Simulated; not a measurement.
Reaction (substitution at a C–N bond): `CC(N)=O` + `CC(=O)O` → `CC(=O)OC(C)=O` + NH₃

Gas-phase electronic energies from the program, PBE0-D4/def2-TZVP geometries. CCSD(T)/CBS is the MP2 limit (def2-TZVPP, def2-QZVPP) plus CCSD(T) − MP2 in def2-TZVPP, frozen cores. This one scheme is used for every species. Functionals use def2-TZVPP. One conformer a species, not always the lowest.

Task: Is it downhill or uphill in electronic energy at CCSD(T)/CBS, and by how much? (An estimate is asked.)

Result: Computed: Uphill: ΔE = +11.7 kcal/mol.

Task: What do these levels give: r2SCAN-D4, r2SCANh-D4, r2SCAN0-D4, r2SCAN, MP2/def2-SVP, MP2/def2-TZVPP? (Estimate.)

Result: Computed: r2SCAN-D4 13.2, r2SCANh-D4 13.5, r2SCAN0-D4 13.9, r2SCAN 13.5, MP2/def2-SVP 12.2, MP2/def2-TZVPP 11.9 kcal/mol.

Largest T1 diagnostic among the species: 0.015.

The D4 term adds −1.0 kcal/mol with B3LYP and −0.6 kcal/mol with PBE0; it sums over pairs of atoms, weighted by their polarisabilities, and B3LYP, whose exchange is more repulsive, gets the larger term. From BLYP to BHLYP (50 % exact exchange), in def2-TZVPP and without D4, ΔE moves by +0.9 kcal/mol.

B3LYP here is the variant with VWN-RPA as its local correlation; programs differ in this.

Wall-clock times of runs on species here: PBE0-D4/def2-TZVP vibrational analysis (4 runs), 7.5 s to 2.4 min each. They ran on 2 to 4 threads of AMD EPYC 7R13 or Arm Neoverse V1 (where recorded), plus one NVIDIA H100 GPU for one of the runs. Some shared hosts and GPUs; development build.
